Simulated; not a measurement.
`N=CSCO` + `O=CO` → `O=COCO` + `N=CS`  (substitution at a C–S bond)

Program: an electronic-structure code. Geometries: PBE0-D4/def2-TZVP. ΔE: electronic, gas phase. CCSD(T)/CBS is the MP2 limit (def2-TZVPP, def2-QZVPP) plus CCSD(T) − MP2 in def2-TZVPP, frozen cores. This one scheme is used for every species. One conformer a species, not always the lowest.

| species | CCSD/CBS(def2) energy (Eh) |
| --- | --- |
| `N=CSCO` | -606.68674 |
| `O=CO` | -189.57721 |
| `O=COCO` | -303.98133 |
| `N=CS` | -492.27896 |

(1) Work out ΔE.

Largest T1 diagnostic among the species: 0.016.

## Answers

(1) ΔE = (-303.98133) + (-492.27896) − (-606.68674) − (-189.57721) = 0.00366 Eh = +2.3 kcal/mol. CCSD(T)/CBS gives +2.9 kcal/mol.

From PBE to PBE0 (25 % exact exchange), in def2-TZVPP and without D4, ΔE moves by −0.9 kcal/mol. In def2-TZVPP, CCSD(T) changes the Hartree–Fock value by +3.4 kcal/mol (the triples alone add +0.6 kcal/mol) and MP2 changes it by +4.9 kcal/mol. The D4 term adds +0.9 kcal/mol with B3LYP and +0.5 kcal/mol with PBE0; it sums over pairs of atoms, weighted by their polarisabilities, and B3LYP, whose exchange is more repulsive, gets the larger term.

B3LYP here is the variant with VWN-RPA as its local correlation; programs differ in this.

Wall times of runs on species here (5 to 10 atoms): PBE0-D4/def2-TZVPP single point (4 runs), 1.2 to 6 s each on 2 to 4 threads; CCSD(T)/def2-QZVPP single point (2 runs), 8 s to 8 min each on 2 threads, plus one NVIDIA H100 GPU for one of the runs. They ran on various AMD EPYC, Arm Neoverse and Intel Xeon processors. The hosts and some GPUs were shared, so the times are rough. The program was a development build.
